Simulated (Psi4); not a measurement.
C2H3O2, charge -1, singlet, at a GFN2-xTB geometry (a gas-phase anion, which may not be bound at this level). Base run: MP2/def2-SV(P) in Psi4 1.11.

Psi4 was given this input:
```
memory 2 GB

molecule mol {
-1 1
  C    -1.154129   -0.133685   -0.004759
  O    -0.726708   -1.119467    0.601489
  O     0.009632    0.801733   -0.467424
  C     1.286913    0.412188   -0.148326
  H     1.794436    1.158845    0.491028
  H     1.240270   -0.545558    0.407536
  H     1.905198    0.257566   -1.052575
}

set basis def2-sv(p)
set reference rhf

energy('mp2')
print_variables()
```

The base run was repeated with changes; each row names its change, and settings that it needs were set with it.

```csv
change,ΔE vs base (kcal/mol),SCF-reference <S^2>,SCF cycles
base,0.000,0.000,13
charge = 1; multiplicity = 1,(withheld),0.000,16
reference = unrestricted,0.000,0.000,13
charge = -1; multiplicity = 5,(withheld),(withheld),21
charge = 0; multiplicity = 2,35.53,0.779,23
charge = -1; multiplicity = 3,80.0,2.018,18
charge = -2; multiplicity = 2,238.3,0.763,17
charge = 0; multiplicity = 4,166.2,3.780,20
```

Q: Complete the blanks.

A: 
- charge = 1; multiplicity = 1, ΔE vs base (kcal/mol): 281.5
- charge = -1; multiplicity = 5, ΔE vs base (kcal/mol): 251.6
- charge = -1; multiplicity = 5, SCF-reference <S^2>: 6.039

Open shells are given as the SCF converged; they aren't shown to be the lowest states, and a large step between rows can be another state.

All states are at the same geometry, so the differences are vertical. Another spin state of an ion may lie lower. Anions depend strongly on diffuse functions, and one that lies above the neutral species isn't bound at this level. A row whose <S^2> is well above S(S+1) is a mixture of spin states.
